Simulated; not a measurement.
Input file for the program: U-wB97X-V/cc-pVTZ on H2O (SMILES O), a point of a bond scan (R = 0.866 Å).

Input:
```yaml
crystal:
  periodic: [false, false, false]
  atoms:
    - {symbol: O, position_ang: [-0.00055017, 0.11688585, 0.00000000]}
    - {symbol: H, position_ang: [-0.68658080, -0.41234121, 0.00000000]}
    - {symbol: H, position_ang: [0.76720777, -0.46394262, 0.00000000]}
basis:
  gaussian:
    orbitals: cc-pVTZ
hamiltonian:
  xc: {name: wB97X-V}
magnetization: {spin_polarized: true, initial_magnetization: 0}
```

What total energy does the run end on?

-76.4170 hartree.
